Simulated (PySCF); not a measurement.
Gas-phase reaction: 4 C₅H₈ (cyclic) ⇌ 4 C₄H₆ (cyclic) + C₄H₈ (isobutene)

Energies from PySCF (xtb for GFN2), thermal terms from the rigid-rotor harmonic-oscillator model, ideal gas at 1 bar. 'Table' is the NASA 1993 thermochemical table (part measured, part estimated). † marks an energy on the PBE0/def2-TZVP geometry and frequencies; other levels use their own. MP2 and CCSD(T) freeze the core. All species are closed-shell singlets. B3LYP is the form with VWN-RPA correlation. MP2 isn't extrapolated to the basis-set limit; its ΔH°(298 K) is 514.2 kJ in def2-SVP and 503.6 kJ in def2-TZVPP. CCSD(T) isn't extrapolated to the basis-set limit. The harmonic model lacks anharmonicity and excited electronic states, which grow with temperature; levels with a mode under 35 cm⁻¹ are left out. Internal rotation in C₄H₈ (isobutene) is treated as a harmonic vibration of one conformer, which makes the entropy rough. The table's entry may be an old estimate for C₅H₈ (cyclic), C₄H₆ (cyclic) (not checked at source).

| level | ΔH°(298 K), kJ | minus table | ΔG°(1600 K), kJ |
|---|---|---|---|
| table | 474.1 | - | 184.6 |
| B3LYP/def2-TZVP† | 451.3 | -22.8 | 157.4 |
| BLYP/def2-TZVP† | 415.7 | -58.4 | 121.8 |
| CCSD(T)/def2-SVP† | 501.5 | 27.4 | 207.5 |
| GFN2-xTB | 491.8 | 17.7 | 209.4 |
| MP2/def2-SVP† | 514.2 | 40.1 | 220.2 |
| PBE/def2-SVP | 464.7 | -9.4 | 172.3 |
| PBE0/def2-SVP† | 496.3 | 22.2 | 202.3 |
| r2SCAN/def2-TZVP† | 492.1 | 18.0 | 198.2 |
| LDA/def2-TZVP† | 530.7 | 56.6 | 236.8 |
| ωB97M-V/def2-TZVP† | 486.2 | 12.1 | 192.3 |
| ωB97X-V/def2-TZVP† | 498.6 | 24.5 | 204.7 |
